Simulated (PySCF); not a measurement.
Gas-phase reaction: 4 CH3 + 2 C4H6 (butadiene) ⇌ 3 C4H8 (1-butene)

Method: PySCF energies (xtb for GFN2) plus ideal-gas RRHO corrections (1 bar). The comparison is the NASA 1993 polynomial table, which mixes measured and estimated data. S°(298 K) at PBE0/def2-TZVP differs from the NASA 1993 table for C4H8 (1-butene) (-15 J/mol/K); whether the harmonic model or the table's entry is off was not settled. † marks an energy on the PBE0/def2-TZVP geometry and frequencies; other levels use their own. MP2 freezes the core. Open shells (unrestricted): CH3 (multiplicity 2); the rest are closed-shell singlets. GFN2 has no spin-polarisation term. B3LYP is the form with VWN-RPA correlation. MP2 isn't extrapolated to the basis-set limit; its ΔH°(298 K) is -836.3 kJ in def2-SVP and -830.7 kJ in def2-TZVPP. The harmonic model lacks anharmonicity and excited electronic states, which grow with temperature; levels with a mode under 35 cm⁻¹ are left out. Internal rotation in C4H6 (butadiene), C4H8 (1-butene) is treated as a harmonic vibration of one conformer, which makes the entropy rough.

```tsv
level	ΔH°(298 K), kJ	minus table	ΔG°(600 K), kJ
table	-809.2	-	-557.5
B3LYP/def2-TZVP†	-726.3	82.9	-449.2
BLYP/def2-TZVP†	-693.8	115.4	-416.7
GFN2-xTB	-1126.1	-316.9	-849.9
HF/def2-TZVP†	-511.9	297.3	-234.7
M06-2X/def2-TZVP†	-821.6	-12.4	-544.4
MP2/def2-SVP†	-836.3	-27.1	-559.2
MP2/def2-TZVPP†	-830.7	-21.5	-553.6
PBE0/def2-QZVP†	-789.9	19.3	-512.7
PBE0/def2-TZVP	-792.5	16.7	-515.4
r2SCAN/def2-TZVP†	-731.0	78.2	-453.9
LDA/def2-TZVP†	-1002.5	-193.3	-725.4
```
